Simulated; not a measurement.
The molecule HF, closed-shell singlet (the spin of the measured ground state).

Seven points along R, fitted to fifth degree in 1/R; most abundant isotopes. Runs in def2 and cc sets follow the lowest solution found near the PBE0 minimum. The singlet is held restricted. HF and MP2 rows in def2 and cc sets belong to the determinant that coupled cluster picked by its CCSD energy.

Frozen-core correlation.

Programs: an electronic-structure code (Gaussian orbitals). Values without a source in brackets are computed.

Energies at SCS-MP2/aug-cc-pVTZ:

```tsv
R (Å)	E (hartree)
0.853587	-100.32912808
0.876533	-100.33264283
0.897643	-100.33446042
0.921507	-100.33512343
0.945370	-100.33453316
0.972906	-100.33255384
1.005030	-100.32881427
```

**Question.** With a reduced mass of 0.9571 u, find the minimum, the force constant and the constants.

**Answer.** A fifth-degree polynomial in 1/R puts the minimum at r_e = 0.9215 Å with force constant 957 N/m. Then ω_e = (1/2πc)√(k/μ) = 4120 cm⁻¹ and B_e = h/(8π²cμr_e²) = 20.74 cm⁻¹; the cubic and quartic terms give α_e = 0.76 and ω_e x_e = 86 cm⁻¹.

The program is a quantum-chemistry and plane-wave code.
